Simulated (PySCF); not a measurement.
**C5H12O (1-pentanol) at 5 levels**

We compute a comparison of 5 runs (B2PLYP/6-31G*, B3LYP/6-31G*, BHLYP/6-31G*, CAM-B3LYP/6-31G*, M06-2X/6-31G*) of C5H12O (1-pentanol). The job is set up through a Python script.

The results are computed with PySCF 2.14.0.

1 further run of the same task is left out (set aside as unsound or not needed).

### 1 The structure to begin with

The species is C5H12O (18 atoms), meant as a singlet with charge 0. SMILES: `CCCCCO`. The shape is that of a GFN2-xTB optimisation. This is one conformer, not always the lowest.

Some bond lengths: C1–C2 1.524 Å, C2–C3 1.528 Å, C3–C4 1.528 Å, C4–C5 1.530 Å, C5–O6 1.408 Å, C1–H7 1.088 Å, C1–H8 1.088 Å, C1–H9 1.087 Å, C2–H10 1.092 Å, C2–H11 1.093 Å, C3–H12 1.092 Å, C3–H13 1.092 Å, C4–H14 1.095 Å, C4–H15 1.090 Å, C5–H16 1.101 Å, C5–H17 1.093 Å. Some angles: C1–C2–C3 113.1°, C2–C3–C4 113.4°, C3–C4–C5 111.5°, C4–C5–O6 113.1°, C1–C2–H10 108.8°, C1–C2–H11 109.4°, C3–C2–H10 108.5°, C3–C2–H11 109.4°, C2–C1–H7 110.3°, C2–C1–H8 110.4°.

### 2 A single-point energy at B2PLYP/6-31G(d) (spherical functions) (run 1)

calc.py

```python
from pyscf import gto, dft, mp

mol = gto.M(
    atom='''
C      0.457503    -3.128139     3.279053
C      1.147404    -0.356024     2.906815
C     -0.448413     0.945241     0.882124
C      0.049983    -0.047980    -1.782276
C     -1.337095     1.522401    -3.773896
O     -0.569715     4.069072    -3.817322
H      1.541941    -3.932331     4.829025
H     -1.541204    -3.316602     3.721816
H      0.855177    -4.222555     1.586954
H      0.878968     0.642186     4.693815
H      3.145714    -0.208607     2.406642
H     -0.047130     2.970083     0.905878
H     -2.448896     0.704452     1.328742
H      2.081023     0.010582    -2.170842
H     -0.573645    -2.004357    -1.952767
H     -1.069491     0.659722    -5.648240
H     -3.359801     1.568605    -3.362976
H      1.237714     4.124271    -4.032581
''',
    basis='6-31g*',
    unit='bohr',
    max_memory=1860,
    verbose=4,
    spin=0,
)

ks = dft.RKS(mol)
ks.xc = '0.53*HF + 0.47*B88, 0.73*LYP'
ks.conv_tol = 1e-10
ks.grids.level = 5
ks.kernel()
if not ks.converged:
    ks = ks.newton().run(ks.mo_coeff, ks.mo_occ)

pt = mp.MP2(ks, frozen=6).run()
etot = ks.e_tot + 0.27 * pt.e_corr
print('PT2 part  %.8f' % (0.27 * pt.e_corr))
print(f'total energy: {etot:.8f} hartree')
```

Command:

```
$ OMP_NUM_THREADS=1 python calc.py
```

The log of the run:

```text
PySCF version 2.14.0

[... 88 lines left out ...]
converged SCF energy = -272.356581672414
[... 1 line left out ...]
******** <class 'pyscf.mp.mp2.RMP2'> ********
nocc = 19, nmo = 102
frozen orbitals 6
E(RMP2) = -273.362247640584  E_corr = -1.00566596817011
E(SCS-RMP2) = -273.351681440782  E_corr = -0.995099768367759
E_corr(same-spin) = -0.244268530888127
E_corr(oppo-spin) = -0.761397437281986
PT2 part  -0.27152981
total energy: -272.62811148 hartree
```

Wall time 58 s (1 thread of Intel Xeon at 2.70GHz, shared host); peak memory 0.59 GiB.

### 3 The energy at B3LYP/6-31G(d) (spherical functions) (run 2)

job.py

```python
# 1-pentanol
from pyscf import gto, dft

mol = gto.M(
    atom='''
C        0.242100      -1.655340       1.735200
C        0.607180      -0.188400       1.538220
C       -0.237290       0.500200       0.466800
C        0.026450      -0.025390      -0.943140
C       -0.707560       0.805620      -1.997060
O       -0.301480       2.153260      -2.020040
H        0.815960      -2.080900       2.555410
H       -0.815570      -1.755070       1.969500
H        0.452540      -2.234480       0.839780
H        0.465130       0.339830       2.483860
H        1.664640      -0.110390       1.273540
H       -0.024940       1.571700       0.479370
H       -1.295900       0.372780       0.703140
H        1.101230       0.005600      -1.148760
H       -0.303560      -1.060660      -1.033360
H       -0.565950       0.349110      -2.988920
H       -1.777930       0.830070      -1.779610
H        0.654970       2.182470      -2.133950
''',
    verbose=3,
    max_memory=1860,
    basis='6-31g*',
)

calc0 = dft.RKS(mol, xc='b3lyp')
calc0.conv_tol = 1e-10
calc0.grids.level = 5
calc0.kernel()
if not calc0.converged:
    calc0 = calc0.newton().run(calc0.mo_coeff, calc0.mo_occ)

e_tot = calc0.e_tot
print('Final energy', e_tot)
```

Command:

```
$ OMP_NUM_THREADS=1 python job.py
```

The log of the run:

```text
converged SCF energy = -272.968244011105
Final energy -272.9682440111046
```

Run time: 44 s. Hardware: 1 thread of Intel Xeon at 2.70GHz, shared host; peak memory 0.59 GiB.

Run 3 isn't shown in full; the table further down has it.

### 4 A single-point energy at CAM-B3LYP/6-31G(d) (spherical functions) (run 4)

input.py

```python
# 1-pentanol
from pyscf import gto, dft

system = gto.Mole()
system.atom = '''
C      0.457503    -3.128139     3.279053
C      1.147404    -0.356024     2.906815
C     -0.448413     0.945241     0.882124
C      0.049983    -0.047980    -1.782276
C     -1.337095     1.522401    -3.773896
O     -0.569715     4.069072    -3.817322
H      1.541941    -3.932331     4.829025
H     -1.541204    -3.316602     3.721816
H      0.855177    -4.222555     1.586954
H      0.878968     0.642186     4.693815
H      3.145714    -0.208607     2.406642
H     -0.047130     2.970083     0.905878
H     -2.448896     0.704452     1.328742
H      2.081023     0.010582    -2.170842
H     -0.573645    -2.004357    -1.952767
H     -1.069491     0.659722    -5.648240
H     -3.359801     1.568605    -3.362976
H      1.237714     4.124271    -4.032581
'''
system.verbose = 4
system.basis = '6-31g*'
system.max_memory = 1860
system.unit = 'bohr'
system.build()

calc0 = dft.RKS(system)
calc0.xc = 'cam-b3lyp'
calc0.grids.level = 5
calc0.conv_tol = 1e-10
calc0.kernel()
if not calc0.converged:
    calc0 = calc0.newton().run(calc0.mo_coeff, calc0.mo_occ)

etot = calc0.e_tot
print(f'total energy: {etot:.8f} hartree')
```

Command:

```
$ OMP_NUM_THREADS=1 python input.py
```

The log of the run:

```text
PySCF version 2.14.0

[... 86 lines left out ...]
converged SCF energy = -272.814720051152
total energy: -272.81472005 hartree
```

It took 83 s on 1 thread of Intel Xeon at 2.70GHz, shared host; peak memory 0.59 GiB.

### 5 A single-point energy at M06-2X/6-31G(d) (spherical functions) (run 5)

job.py

```python
from pyscf import gto, dft

molecule = gto.Mole()
molecule.atom = [
    ('C', (0.242100, -1.655340, 1.735200)),
    ('C', (0.607180, -0.188400, 1.538220)),
    ('C', (-0.237290, 0.500200, 0.466800)),
    ('C', (0.026450, -0.025390, -0.943140)),
    ('C', (-0.707560, 0.805620, -1.997060)),
    ('O', (-0.301480, 2.153260, -2.020040)),
    ('H', (0.815960, -2.080900, 2.555410)),
    ('H', (-0.815570, -1.755070, 1.969500)),
    ('H', (0.452540, -2.234480, 0.839780)),
    ('H', (0.465130, 0.339830, 2.483860)),
    ('H', (1.664640, -0.110390, 1.273540)),
    ('H', (-0.024940, 1.571700, 0.479370)),
    ('H', (-1.295900, 0.372780, 0.703140)),
    ('H', (1.101230, 0.005600, -1.148760)),
    ('H', (-0.303560, -1.060660, -1.033360)),
    ('H', (-0.565950, 0.349110, -2.988920)),
    ('H', (-1.777930, 0.830070, -1.779610)),
    ('H', (0.654970, 2.182470, -2.133950)),
]
molecule.max_memory = 1860
molecule.basis = '6-31g*'
molecule.verbose = 4
molecule.build()

calc0 = dft.RKS(molecule, xc='m06-2x')
calc0.conv_tol = 1e-10
calc0.grids.level = 5
calc0.kernel()
if not calc0.converged:
    calc0 = calc0.newton().run(calc0.mo_coeff, calc0.mo_occ)

e_final = calc0.e_tot
print(f'total energy: {e_final:.8f} hartree')
```

Command:

```
$ OMP_NUM_THREADS=1 python job.py
```

The log of the run:

```text
PySCF version 2.14.0

[... 87 lines left out ...]
converged SCF energy = -272.827547667766
total energy: -272.82754767 hartree
```

It took 81 s on 1 thread of Intel Xeon at 2.70GHz, shared host; peak memory 0.65 GiB.

### 6 The series

```csv
run,level,frozen core orbitals,energy (Eh),dipole moment (D),HOMO energy (eV),LUMO energy (eV),wall time
1,B2PLYP/6-31G* (spherical functions),6,-272.628111,1.65,-8.96,3.67,58 s
2,B3LYP/6-31G* (spherical functions),–,-272.968244,1.55,-7.06,2.08,44 s
3,BHLYP/6-31G* (spherical functions),–,-272.797105,1.65,-8.99,3.33,49 s
4,CAM-B3LYP/6-31G* (spherical functions),–,-272.814720,1.60,-8.79,3.44,83 s
5,M06-2X/6-31G* (spherical functions),–,-272.827548,1.62,-8.99,3.27,81 s
```

### 7 Outcome

| quantity | value |
| --- | --- |
| run 5: total energy | -272.82755 Eh |
| run 5: dipole moment | 1.62 D |
| run 5: HOMO energy | -8.99 eV |
| run 5: LUMO energy | 3.27 eV |
| run 5: HOMO–LUMO gap | 12.26 eV |

**Reading.** The dipole moment (its size) runs from 1.55 D (B3LYP/6-31G*) to 1.65 D (BHLYP/6-31G*). The HOMO–LUMO gap runs from 9.14 eV (B3LYP/6-31G*) to 12.63 eV (B2PLYP/6-31G*). A double hybrid's value is that of its SCF part. Totals of different functionals can't be ranked against each other. All runs together took 5.3 min, the longest 83 s.
